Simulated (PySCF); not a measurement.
Gas-phase reaction: 2 (CH3)2SiF2 + 4 SiH3F = 4 SiH2F2 + 2 CH3SiH2 + C2H6

Energies from PySCF, thermal terms from the rigid-rotor harmonic-oscillator model, ideal gas at 1 bar. † marks an energy on the PBE0/def2-TZVP geometry and frequencies; other levels use their own. MP2 freezes the core. 6-31G* has spherical d functions here. Open shells (unrestricted): CH3SiH2 (multiplicity 2); the rest are closed-shell singlets. B3LYP is the form with VWN-RPA correlation. CH3SiH2: computed as isolated molecules; such fragments, hydroxides, amides, oligomers or adducts are transient or little studied in the gas. MP2 isn't extrapolated to the basis-set limit; its ΔH°(298 K) is 360.1 kJ in def2-SVP and 382.6 kJ in def2-TZVPP. The harmonic model lacks anharmonicity and excited electronic states, which grow with temperature; levels with a mode under 35 cm⁻¹ are left out. Internal rotation in (CH3)2SiF2, CH3SiH2, C2H6 is treated as a harmonic vibration of one conformer, which makes the entropy rough.

```csv
level,"ΔE electronic, kJ","ΔH°(298 K), kJ","ΔS°(298 K), J/K","ΔG°(1400 K), kJ"
B3LYP/6-31G*,363,363,185,124
BLYP/def2-TZVP†,345,345,183,110
M06-2X/def2-TZVP†,375,375,183,139
MP2/def2-TZVPP†,383,383,183,147
PBE0/def2-TZVP,363,363,183,128
r2SCAN/def2-TZVP†,365,365,183,129
ωB97M-V/def2-TZVP†,406,406,183,170
ωB97X-V/def2-TZVP†,401,401,183,165
```
ΔH° is lowest at BLYP/def2-TZVP† and highest at ωB97M-V/def2-TZVP†. No reference value is set beside these.
